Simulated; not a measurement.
This script for vertical and adiabatic energies of changing the electron count of CH4Al, SMILES [CH3][AlH] with the DFT code, driven from Python holds a mistake.

`adiabatic_ch4al.py`
```python
# -*- coding: utf-8 -*-
"""Vertical and adiabatic ionisation of CH4Al."""

import itertools

import dft
from ase.data import atomic_numbers, covalent_radii
import numpy as np


def main():
    mol = (
        dft.Crystal.molecule()
        .atom("C", [-0.1421, -0.407, -0.5088])
        .atom("Al", [0.9618, 0.7412, 0.6646])
        .atom("H", [-1.2181, -0.4925, -0.0616])
        .atom("H", [0.3545, -1.3439, -0.6785])
        .atom("H", [-0.3085, 0.1396, -1.5167])
        .atom("H", [0.3945, 1.2986, 2.0548])
    )

    setup = (
        mol.calculation()
        .basis(gaussian="6-31G*")  # the orbital basis, by name
        .functional("pbe0", dispersion="d4")
        .spin("collinear", total=1)
        .occupations("fermi_dirac", width=0.1)  # smearing steadies the SCF of a metal
    )
    symbols = [site.symbol for site in mol.cartesian_sites]
    start = np.array([site.position_ang for site in mol.cartesian_sites], dtype=float)
    data = setup.relax(force_tolerance=0.01, max_steps=30).run().report
    end = np.array(data["positions_ang"])

    minimum = dft.Crystal.molecule()
    for symbol, place in zip(symbols, end):
        minimum = minimum.atom(symbol, place.tolist())
    ion = (
        minimum.calculation()
        .basis(gaussian="6-31G*")  # the orbital basis, by name
        .functional("pbe0", dispersion="d4")
        .occupations("fermi_dirac", width=0.1)  # the run then minimises F = E - TS
        .charge(1)  # electrons removed from the neutral system
    )
    vertical = ion.run().report
    settled = ion.relax(force_tolerance=0.01, max_steps=80).run().report
    print(f"vertical ionisation energy   {vertical['free_energy_ev'] - data['free_energy_ev']:.3f} eV")
    print(f"adiabatic, no zero point     {settled['free_energy_ev'] - data['free_energy_ev']:.3f} eV")
    print(f"relaxation energy of the ion {vertical['free_energy_ev'] - settled['free_energy_ev']:.3f} eV")
    ionised = np.array(settled["positions_ang"])
    # pairs closer than 1.2 times the sum of covalent radii, before or after
    radius = [covalent_radii[atomic_numbers[s]] for s in symbols]
    span = lambda where, i, j: np.linalg.norm(where[i] - where[j])
    bonded = [(i, j) for i, j in itertools.combinations(range(len(symbols)), 2) if min(span(end, i, j), span(ionised, i, j)) < 1.2 * (radius[i] + radius[j])]
    print("pair        before    after (A)")
    for i, j in bonded:
        print(f"{symbols[i]}{i}-{symbols[j]}{j}".ljust(10), f"{span(end, i, j):8.4f} {span(ionised, i, j):8.4f}")


if __name__ == "__main__":
    main()
```

Running `python adiabatic_ch4al.py` prints:
```text
Traceback (most recent call last):
  File "adiabatic_ch4al.py", line 60, in <module>
    main()
    ~~~~^^
  File "adiabatic_ch4al.py", line 31, in main
    data = setup.relax(force_tolerance=0.01, max_steps=30).run().report
           ~~~~~~~~~~~~~~~~~~~~~~~~~~~~~~~~~~~~~~~~~~~~~~~~~~~^^
  ...
dft.RefusalError: invalid value for `basis.gaussian`: such a run doesn't read scf.occupations; remove what it names
```
(Library frames cut from the traceback.)

Why does it end like this?

The fault: in this program a Gaussian-basis run takes no smearing. The change:

```diff
--- before
+++ after
@@ -26,3 +26,2 @@
         .spin("collinear", total=1)
-        .occupations("fermi_dirac", width=0.1)  # smearing steadies the SCF of a metal
     )
@@ -30,3 +29,3 @@
     start = np.array([site.position_ang for site in mol.cartesian_sites], dtype=float)
-    data = setup.relax(force_tolerance=0.01, max_steps=30).run().report
+    data = setup.relax(force_tolerance=0.01, max_steps=100).run().report
     end = np.array(data["positions_ang"])
@@ -40,3 +39,2 @@
         .functional("pbe0", dispersion="d4")
-        .occupations("fermi_dirac", width=0.1)  # the run then minimises F = E - TS
         .charge(1)  # electrons removed from the neutral system
```

The mended script runs so:

`python adiabatic_ch4al.py` gives:
```text
vertical ionisation energy   7.469 eV
adiabatic, no zero point     6.626 eV
relaxation energy of the ion 0.843 eV
pair        before    after (A)
C0-Al1       1.9756   1.9116
C0-H2        1.0988   1.0971
C0-H3        1.0937   1.0971
C0-H4        1.0990   1.0971
Al1-H5       1.6182   1.5649
```

Reading the output:
- The energies are electronic: no zero-point or thermal terms, and the basis set is short of its limit. The product may relax into another structure. Each relaxation finds its nearest minimum, which needn't be the lowest.
- The run takes the species as open-shell (spin multiplicity 2), which needn't be its ground state.
- Only the spin states typed were run; another state of an ion can lie lower, by up to an eV or two.
- Timing: 40 s on 1 thread of Arm Neoverse V1 (shared host), peak memory 0.19 GiB.
